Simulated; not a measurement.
Ideal-gas functions of C2H2ClFO (`F[C@H]1O[C@@H]1Cl`) at 800 K and 1 bar, from a frequency run at PBE0-D4/def2-TZVP.

Molar mass 96.49 g/mol, point group C1 (symmetry number 1), electronic degeneracy 1, moments of inertia 37.072, 229.759, 247.409 u Å². Harmonic wavenumbers (cm⁻¹, unscaled): 243, 288, 404, 570, 827, 874, 983, 1073, 1148, 1189, 1278, 1322, 1475, 3184, 3191.

Use S(trans) = R[1.5 ln M + 2.5 ln T − 1.1517]; rotational temperatures θ = 24.2544 K / I; S(rot) = R[ln(√π/σ · √(T³/θAθBθC)) + 1.5]; for each mode x = 1.438777 ν̃/T, S = R[x/(eˣ − 1) − ln(1 − e⁻ˣ)] and H = RT x/(eˣ − 1); 1 cm⁻¹ = 0.0119627 kJ/mol; R = 8.31446 J/(mol·K).

Task: By hand: the entropy, in J/(mol·K).

Result: Translation 186.4. Rotation: θ = 0.6543, 0.1056, 0.098 K, giving 121.4. Vibration, mode by mode: 15.26, 13.88, 11.15, 8.46, 5.74, 5.36, 4.58, 4.03, 3.62, 3.42, 3.01, 2.83, 2.28, 0.18, 0.18, in all 84.0. Electronic 0.0. Sum 391.8 J/(mol·K).

Task: By hand: H − E and G − E in kJ/mol, counted from the electronic energy.

Result: Zero-point energy ½ × 18049 × 0.0119627 = 108.0; thermal vibration 37.8; translation, rotation and pV give 4 RT = 26.6. H − E = 172.4 kJ/mol, and G − E = 172.4 − 800 × 391.8/1000 = -141.0 kJ/mol.

Vibration gives 21 % of the entropy. The sum counts one conformer and one mirror image; others add a mixing term.

Wall-clock times of runs on this molecule (7 atoms): PBE0-D4/def2-TZVP relaxation, 23 s; PBE0-D4/def2-TZVP vibrational analysis, 95 s. They ran on 2 threads of Intel Xeon Platinum 8375C. The hosts were shared, so the times are rough. The program was a development build.
